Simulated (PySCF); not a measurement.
Structure problem from calculated spectra and properties.

Formula: C4H11P.

| Quantity | Value |
| --- | --- |
| NMR, other nuclei | isotropic shieldings of nuclei other than C and H, by class: 386 (1 P) ppm [GIAO PBE0/pcSseg-1] |
| 13C NMR | chemical shifts (computed TMS as zero) by class: 20.8 (2 C), 13.5 (2 C) ppm [GIAO PBE0/pcSseg-1] |
| Valence photoelectron | vertical ionisation energy: 8.80 eV [ΔSCF CAM-B3LYP/def2-SVPD] |
| Rotational structure | rotational constants A, B, C: 12.875, 1.642, 1.539 GHz [PBE0-D3(BJ)/def2-SVP] |
| XPS | P2p3/2 135.9, C1s 290.4 (×2), C1s 290.6 (×2), P1s 2149.5 eV [ΔSCF SCAN, pcX-2 on the ionised atom, pcseg-1 elsewhere, spin-free X2C, 2p3/2 from a spin–orbit splitting computed afterwards within the 2p shell] |
| Dipole | 1.35 D [CAM-B3LYP/def2-SVPD] |

Electronic properties: PySCF, gas phase, density fitting. Levels stand in brackets. The structure is a single PBE0-D3(BJ)/def2-SVP conformer in the gas phase; no vibrational or solvent corrections. Each NMR value is the plain mean over a class of atoms that symmetry, rotation or inversion makes alike.

Question: What is the compound? Reason from the data.

Answer: Numbering: `[CH3:1][CH2:2][PH:3][CH2:4][CH3:5]`. 4 carbons fall into 2 classes; from least to most shielded: sp3 carbon bound to phosphorus [C2/C4] (20.8 ppm, 2 C), methyl carbon [C1/C5] (13.5 ppm, 2 C). The other shieldings belong to: 386 ppm, phosphine phosphorus [P3]. The core levels belong to: P2p3/2 135.9 eV, phosphine phosphorus [P3]; C1s 290.4 eV, sp3 carbon bound to phosphorus [C2/C4]; C1s 290.6 eV, methyl carbon [C1/C5]; P1s 2149.5 eV, phosphine phosphorus [P3]. The first electron is taken from the HOMO, whose largest Löwdin shares are 0.62 on the phosphine phosphorus, 0.11 on each of 2 atoms of one kind (sp3 carbon bound to phosphorus) and 0.07 on the P–H hydrogen. The optimised geometry has point group Cs and is an asymmetric top. Structure: `CCPCC`. Computed isomers that give other values at the same levels: `C=P(C)(C)C` (rotational constant A: 3.643 GHz; this holds for the one conformer computed). The assignments are read from this structure; whether some other isomer fits the data as well wasn't checked.

Shape of the structure used: `[CH3:1][CH2:2][PH:3][CH2:4][CH3:5]`: C1–C2–P3–C4 169°, C2–P3–C4–C5 -169°.

Run times: 5 timed runs behind this (inputs of 16 atoms) took 13 to 48 s of wall time each (median 27 s), on one thread of Arm Neoverse V1. For example: PBE0/pcSseg-1 NMR shielding, 13 s; PBE0-D3(BJ)/def2-SVP geometry optimisation (2 runs), 23 to 48 s each; TDDFT CAM-B3LYP/def2-SVPD, 46 s. Each time covers all that its run computed. The hosts were shared with other jobs.
